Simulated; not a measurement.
Input file:

```yaml
crystal:
  periodic: [false, false, false]
  atoms:
    - {symbol: Al, position_ang: [0.064563, -0.095731, 2.937780]}
    - {symbol: Al, position_ang: [-0.100320, 0.109960, 0.384717]}
    - {symbol: N, position_ang: [-0.023693, -0.302826, -1.279911]}
    - {symbol: H, position_ang: [0.059450, 0.288597, -2.042586]}
basis:
  gaussian: {orbitals: cc-pVDZ}
magnetization: {spin_polarized: false, initial_magnetization: 2}
correlation: {method: ccsdt_q, electrons: outside_noble_gas}
```

```sh
$ dft run in.yaml --threads 1 --pin off --events-out ev --progress --plain --max-ram 2393MiB
```

The program prints:

```
1020 factors; integrals over basis functions are off by at most 1.5e-7 eV
mean field evaluation 1: about -14652.4466 eV, gradient 4.6e1 eV
mean field evaluation 2: about -14652.4493 eV, gradient 4.6e1 eV
mean field evaluation 4: about -14657.7966 eV, gradient 2.1e1 eV
mean field evaluation 8: about -14660.1618 eV, gradient 4.2e-1 eV
mean field evaluation 16: about -14660.1752 eV, gradient 2.5e-6 eV
mean field evaluation 32: about -14660.1752 eV, gradient 1.7e-3 eV
mean field evaluation 64: about -14660.1709 eV, gradient 4.7e-1 eV
mean field evaluation 96: about -14660.6156 eV, gradient 1.2e-2 eV
mean field evaluation 128: about -14660.6005 eV, gradient 1.1e-1 eV
mean field evaluation 160: about -14656.1824 eV, gradient 2.2e0 eV
...
cycle  59  -8.53383762 eV  change    7.4e-7 eV  update   3.9e-6
cycle  60  -8.53383623 eV  change    1.4e-6 eV  update   3.2e-6
cycle  61  -8.53383403 eV  change    2.2e-6 eV  update   2.7e-6
cycle  62  -8.53383283 eV  change    1.2e-6 eV  update   2.3e-6
cycle  63  -8.53383218 eV  change    6.5e-7 eV  update   1.9e-6
cycle  64  -8.53383158 eV  change    6.0e-7 eV  update   1.7e-6
cycle  65  -8.53383214 eV  change   -5.6e-7 eV  update   1.6e-6
cycle  66  -8.53383243 eV  change   -3.0e-7 eV  update   1.3e-6
cycle  67  -8.53383273 eV  change   -3.0e-7 eV  update   1.0e-6
cycle  68  -8.53383333 eV  change   -6.0e-7 eV  update   9.5e-7
perturbative correction -0.05939935 eV, -0.0021828859 hartree
Total energy: -14668.76841108 eV, -539.0672962588 hartree
```

Ran on 1 thread of Arm Neoverse V2, shared host: 5.4 min wall, 0.79 GiB peak host memory.
